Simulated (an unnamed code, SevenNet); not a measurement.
**How the c axis length of Zn3P2 (P4₂/nmc, No. 137) moves with the method**

No measured value is used here.

| level (code) | value (Å) |
|---|---|
| SevenNet-0 | 11.530 |
| SevenNet-l3i5 | 11.496 |
| LDA (unnamed code) | 11.108 |
| PBE-D3(BJ) (unnamed code) | 11.259 |
| r²SCAN+rVV10 (unnamed code) | 11.285 |

All five cells have the full P4₂/nmc symmetry, and no distorted cell was tried, so each can be a saddle point above a distorted one. Cutoffs differ between the levels. The unnamed code's density-functional and Hartree–Fock values are scalar-relativistic unless marked +SOC, with PAW data made under PBE.

Machine-learned potentials (SevenNet-0, SevenNet-l3i5) are trained on DFT data: a solid inside that data is no test of them.

The unnamed code is an electronic-structure program.
